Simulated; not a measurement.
Antifluorite Na2Se: bulk modulus by level of theory

No measured value is used here.

```csv
level (code),value (GPa),cell (Å³/atom)
LDA,28.7,24.44
PBE,23.9,26.77
PBEsol,___,25.88
r²SCAN,___,26.00
HSE06,25.5,26.21
PBE0,25.6,26.20
```

Q: Complete the blanks.

A: 
- PBEsol, value (GPa): 25.2
- r²SCAN, value (GPa): 26.2

Each level is taken at its own relaxed cell. Cutoffs and k meshes differ between the levels. The program's density-functional and Hartree–Fock values are scalar-relativistic unless marked +SOC, with PAW data made under PBE.
